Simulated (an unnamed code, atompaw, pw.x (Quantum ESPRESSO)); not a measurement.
## From atom to crystal: PAW (atompaw) potential for Ge

| Property | Result |
| --- | --- |
| Element | germanium (Ge) |
| Generator | atompaw 4.2.0.5 |
| Type | PAW |
| Functional | PBE |
| Relativity | scalar-relativistic |
| Frozen core | [Ar] 3d10 |
| Valence charge | 4 |
| Reference configuration | 4s1.5 4p2.5 |
| Partial waves | 4s (bound): rc 2.45 bohr; 4s channel at 1.65 Ry: rc 1.45 bohr; 4p (bound): rc 2.45 bohr; 4p channel at 1.9 Ry: rc 2.45 bohr; 4d channel at -0.15 Ry: rc 2.45 bohr; 4d channel at 0.4 Ry: rc 2.35 bohr |
| Local potential | bessel scheme, radius 1.95 bohr |
| Core correction | smooth core density matched at 2.05 bohr |
| Augmentation charge | sinc compensation charge, radius 1.95 bohr; PAW radius 2.45 bohr; waves and projectors: custom polynom gramschmidtortho |

Crystal test: diamond Ge in pw.x 7.5, no spin, 8³ k-points, Fermi–Dirac smearing 0.01 Ry, cutoffs 40/400 Ry. The reference is all-electron LAPW (unnamed code) with the same functional, mesh and smearing; V0 and B0 come from Birch–Murnaghan fits to the pressures at five volumes. Errors are pseudo minus all-electron; Δ is the rms difference of the E(V) curves that follow from these fits, minima aligned, over ±6 % about the mean V0. Mesh and smearing are coarse, so the numbers serve the comparison and aren't converged zero-temperature values; the lattice is a test structure that the element need not adopt.

```
V (Å³/atom)  P all-electron (GPa)  P pseudo (GPa)
     22.753                  3.34            4.66
     23.352                  1.55            2.75
     23.951                  0.00            1.08
     24.550                 -1.34           -0.37
     25.149                 -2.50           -1.62
```

All-electron: a0 = 5.765 Å (V0 = 23.95 Å³/atom), B0 = 57.6 GPa.

Pseudopotential: mean pressure error (GPa): +1.09; a0 (Å): 5.800; a0 error (%): +0.61; B0 error (%): -0.9; Δ (meV/atom): 5.5. This is a poor potential for the solid. The logarithmic derivative shows an extra or strongly shifted pseudo pole above the reference energy (s near 0.62 Ry, d near 0.62 Ry).

Question: At the middle volume, how do free energy and pressure move when the wave cutoff is lowered (ecutrho held at 400 Ry)?

Answer:

| cutoff (Ry) | shift of F (meV/atom) | shift of P (GPa) |
| --- | --- | --- |
| 18 | +3.5 | -0.01 |
| 24 | +0.4 | -0.01 |
| 32 | +0.1 | +0.00 |

Cost: one of the runs behind this, made with atompaw, took 5.2 s of wall time on one thread of Intel Xeon 6975P-C. Command: `atompaw < Ge.input > Ge.log`. The host was shared, so the time is rough.
